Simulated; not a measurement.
## Mo2N3: from a trial structure to a relaxed crystal

These are results of an electronic-structure code, DFT PBE, scalar-relativistic, plane waves, PAW, not measurements. Cutoff 420 eV, Γ-centred k mesh, Gaussian smearing, no spin polarisation in the final step.

Mo2N3 was placed on the A-type sesquioxide structure type (P-3m1, No. 164), with Mo in place of La, N in place of O, at a guessed volume.

```
Mo N
1.0
     3.90098    0.00000    0.00000
    -1.95049    3.37835    0.00000
     0.00000    0.00000    6.06930
Mo N
2 3
Direct
  0.33333 0.66667 0.24500
  0.66667 0.33333 0.75500
  0.00000 0.00000 0.00000
  0.33333 0.66667 0.64500
  0.66667 0.33333 0.35500
```

Cell and atoms relax at zero pressure; the relaxation can't lower the symmetry of the start. After a coarse first stage the cell is made exact in the group found at 0.06 Å.

The zero of energy is the elements' standard structures at the same level (N₂ as a molecule); no fitted shifts are applied.

Task: Which crystal results?

Result: It keeps P-3m1 (No. 164). The result has the A-type sesquioxide structure. Conventional cell: a = 3.381 Å, c = 5.180 Å. 

Space group P-3m1 (No. 164). a = 3.381 Å, b = 3.381 Å, c = 5.180 Å, α = 90.00°, β = 90.00°, γ = 120.00°
| atom | site | symmetry | x | y | z |
| --- | --- | --- | --- | --- | --- |
| Mo | 2d | 3m. | 0.3333 | 0.6667 | 0.2592 |
| N | 1a | -3m. | 0.0000 | 0.0000 | 0.0000 |
| N | 2d | 3m. | 0.3333 | 0.6667 | 0.6585 |

Task: What are its volume, energy, density and gap?

Result: The volume per atom is 10.26 Å³ and the density is 7.57 g/cm³. The energy over the elements is 0.09 eV/atom and the gap on the 12×12×8 mesh is 0 eV (a metal).

The final run used a 12×12×8 mesh on its 5-atom cell and 0.10 eV smearing. The k mesh leaves about 4 meV/atom of noise in metals. A structure relaxed within its symmetry needn't be a true minimum. The steps took roughly 110 core-seconds in all.

Cost: 3 runs of about 1.9 core-minutes in all, on Intel Xeon Platinum 8488C (Sapphire Rapids) (shared hosts).